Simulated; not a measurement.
Input file for C$_{4}$H$_{5}$F, SMILES `C=C=CCF`:

```yaml
crystal:
  periodic: [false, false, false]
  atoms:
    - {symbol: C, position_ang: [0.198169, 1.242701, 1.676953]}
    - {symbol: C, position_ang: [-0.113610, 0.304891, 0.834614]}
    - {symbol: C, position_ang: [-0.427113, -0.623224, -0.022376]}
    - {symbol: C, position_ang: [0.077283, -0.635820, -1.426163]}
    - {symbol: F, position_ang: [0.795933, -1.796986, -1.666251]}
    - {symbol: H, position_ang: [1.062728, 1.147354, 2.325693]}
    - {symbol: H, position_ang: [-0.397642, 2.145749, 1.759627]}
    - {symbol: H, position_ang: [-1.091048, -1.431507, 0.274806]}
    - {symbol: H, position_ang: [-0.753415, -0.621815, -2.139288]}
    - {symbol: H, position_ang: [0.731814, 0.217657, -1.614616]}
basis:
  gaussian: {orbitals: def2-TZVPP}
correlation: {method: ccsd_t}
output: {orbitals: {seedname: orbitals}}
```

```sh
$ dft run in.yaml --threads 4 --pin off --events-out ev --progress --plain
```

The program prints (abridged):

```
Functional definition: HF
1363 factors; integrals over basis functions are off by at most 8.9e-4 eV
mean field evaluation 1: about -6904.6265 eV, gradient 3.2e1 eV
mean field evaluation 2: about -6904.8836 eV, gradient 3.2e1 eV
mean field evaluation 4: about -6907.6729 eV, gradient 4.4e0 eV
mean field evaluation 8: about -6907.7275 eV, gradient 3.0e-1 eV
mean field -6907.72809586 eV, -253.8543252968 hartree, gradient 7.9e-6 eV, S^2 0.000000; 0 other end points of the search recorded, 0 dependent functions left out
5 core orbitals not correlated: weight in the atoms' cores, before any rotation towards them, 1.000 or more for the frozen orbitals, at most 0.000 for the correlated occupied ones
reference -6907.72809586 eV, -253.8543252968 hartree; 14, 14 occupied and 206, 206 virtual orbitals, 1363 factors
second order -24.07102925 eV of doubles, -0.00000000 eV of singles
cycle   1  -24.24553535 eV  change   -1.7e-1 eV  update   1.0e-1
cycle   2  -24.82363065 eV  change   -5.8e-1 eV  update   3.3e-2
cycle   3  -24.96492954 eV  change   -1.4e-1 eV  update   1.6e-2
cycle   4  -24.95749240 eV  change    7.4e-3 eV  update   4.5e-3
cycle   5  -24.95658883 eV  change    9.0e-4 eV  update   1.9e-3
cycle   6  -24.95809011 eV  change   -1.5e-3 eV  update   6.2e-4
cycle   7  -24.95813236 eV  change   -4.2e-5 eV  update   2.3e-4
cycle   8  -24.95806280 eV  change    7.0e-5 eV  update   7.6e-5
cycle   9  -24.95809342 eV  change   -3.1e-5 eV  update   3.1e-5
cycle  10  -24.95811880 eV  change   -2.5e-5 eV  update   1.1e-5
perturbative correction -1.04873938 eV, -0.0385404615 hartree
Total energy: -6933.73495404 eV, -254.8100597068 hartree
```

Hardware: 4 threads of a server CPU on a shared host. Wall time 100 s, peak host memory 3.9 GiB.

The correlation energy is -26.007 eV, 4.0 % of it from (T); the T1 diagnostic reads 0.0117.
